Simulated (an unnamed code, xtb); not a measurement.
# Two structures of H2PSi2

Structure X is a doublet given by its coordinates and structure Y is a doublet given by its coordinates. Both are isolated molecules in the gas phase, relaxed with B3LYP-D3(BJ)/def2-SVP.

X (Å):

```xyz
5

P    -0.0651   -1.1151    0.2524
Si   -2.0047   -1.1705    1.1211
Si   -1.0084    0.8555    0.0588
H    -0.6260    2.0087    0.9203
H    -1.5730    1.3449   -1.2295
```

Close contacts (Å): P1–Si2 2.13, P1–Si3 2.19, Si2–Si3 2.50, Si3–H4 1.49, Si3–H5 1.49.

Y (Å):

```yaml
atoms:
  - { symbol: P, position_ang: [-0.0458, 0.6676, 0.9822] }
  - { symbol: Si, position_ang: [-0.7224, -1.5243, 0.2715] }
  - { symbol: Si, position_ang: [-2.0985, 0.2610, 0.3336] }
  - { symbol: H, position_ang: [-3.0944, 1.2305, -0.2100] }
  - { symbol: H, position_ang: [0.7091, 1.2309, -0.1031] }
```

Close contacts (Å): P1–Si2 2.40, P1–Si3 2.19, Si2–Si3 2.25, P1–H5 1.44, Si3–H4 1.49.

Question: Which of the two would you expect CCSD(T)/def2-SVP electronic energies to favour?

Answer: Structure X; the calculation gives E(Y) − E(X) = +0.879 eV.

The same difference at several levels:

```csv
level,geometry,E(Y) − E(X) (eV),departure from the last row (eV),"job, with rough time for the two"
GFN2-xTB,GFN2-xTB,+0.057,−0.822,optimisation
HF/STO-3G,GFN2-xTB,+1.044,+0.165,"single point, 1.5 s"
r2SCAN-D4/def2-SVP,GFN2-xTB,+0.867,−0.012,"single point, 7.2 s"
B3LYP-D3(BJ)/def2-SVP,B3LYP-D3(BJ)/def2-SVP,+0.719,−0.160,"optimisation, 58 s"
HF/def2-SVP,B3LYP-D3(BJ)/def2-SVP,+0.884,+0.005,part of the CCSD(T) run
MP2/def2-SVP,B3LYP-D3(BJ)/def2-SVP,+1.074,+0.195,part of the CCSD(T) run
CCSD(T)/def2-SVP,B3LYP-D3(BJ)/def2-SVP,+0.879,,"single point, 9.6 s"
```

None of the levels shown reverses the order. The largest departure from CCSD(T)/def2-SVP is that of GFN2-xTB, 0.822 eV. MP2 in a larger basis moves the difference by 0.000 eV, a step that isn't added because spin contamination makes open-shell MP2 unreliable in this search.

With harmonic frequencies from B3LYP-D3(BJ)/def2-SVP (ideal gas, rigid rotor, one conformer each, 298.15 K, 1 atm): the zero-point term adds −0.029 eV; ΔH is +0.855 and ΔG +0.847 eV.

The T1 diagnostic of structure Y is large, so the coupled-cluster value is less sure. Open shells are spin-unrestricted, with notable spin contamination under HF/STO-3G, HF/def2-SVP, MP2/def2-SVP, CCSD(T)/def2-SVP. The correlated steps freeze 15 core orbitals. Mirror images aren't counted in ΔG. Programs: unnamed code, xtb 6.7.1; the last row on 1 thread of Arm Neoverse V1 on a shared host.
